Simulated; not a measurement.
A nudged elastic band was laid between two geometries of BH$_{4}$OS (7 atoms, charge 1, multiplicity 1).

These are results of RKS B3LYP-D4/STO-3G, not measurements.

| Item | Value |
| --- | --- |
| movable images | 5 |
| climbing image | yes |
| spring | 5.0 eV/Å² |
| optimiser | quadratic models (default) |
| start path | IDPP |
| force threshold | 0.03 eV/Å |
| iteration limit | 60 |
| end points | relaxed |

Initial state:

```xyz
7
Properties=species:S:1:pos:R:3
O -0.635 0.237 -0.654
B -0.147 -0.102 0.691
S 1.503 -0.467 1.041
H -1.609 0.445 -0.817
H -0.082 0.295 -1.498
H -1.019 -0.090 1.470
H 1.990 -0.318 -0.233
```

Final state:

```xyz
7
Properties=species:S:1:pos:R:3
O -0.780 0.293 -0.813
B 0.002 -0.071 0.376
S 1.695 -0.336 0.150
H -1.771 0.464 -0.764
H -0.411 0.401 -1.747
H -0.668 -0.128 1.332
H 1.932 -0.625 1.465
```

Q: What changes between the two ends?

A: No bond is made or broken. The dihedral O1–B2–S3–H7 goes from 0 to -180°.

Q: Give the energies along the band, and the barrier.

A: It converged. The highest image is number 3 of 0 to 6, 0.92 eV above the first end and 1.07 eV above the last; the last end lies 0.14 eV below the first. A vibrational analysis at the climbing image gives one clearly imaginary mode, 711i cm⁻¹: a first-order saddle point. Limits of this set-up: minimal basis, the dipole of an ion depends on the origin.

| image | path coordinate (Å) | energy (eV) | dihedral O1–B2–S3–H7 (°) |
| --- | --- | --- | --- |
| 0 | 0.00 | 0.00 | 0 |
| 1 | 0.48 | 0.13 | 20 |
| 2 | 0.95 | 0.59 | 55 |
| 3 | 1.43 | 0.92 | 89 |
| 4 | 1.95 | 0.56 | 123 |
| 5 | 2.48 | 0.05 | 155 |
| 6 | 3.00 | -0.14 | -180 |

Q: What is the geometry of the highest image?

A: 
```xyz
7
Properties=species:S:1:pos:R:3:forces:R:3
O -0.786 -0.169 -0.635 -0.01 0.01 0.01
B -0.047 0.089 0.613 0.00 0.00 -0.01
S 1.609 -0.547 0.697 0.00 0.00 0.00
H -1.761 0.077 -0.778 0.00 0.00 0.00
H -0.379 -0.657 -1.429 0.01 0.00 0.00
H -0.774 0.610 1.380 0.00 0.00 0.00
H 2.138 0.596 0.153 0.00 0.00 0.00
```

Q: What are the harmonic wavenumbers there?

A: 711i, 301, 467, 517, 739, 775, 974, 979, 1018, 1281, 1749, 2885, 3062, 3661, 3872 cm⁻¹.

Time of the run: 41 s on 1 CPU thread of a shared host.
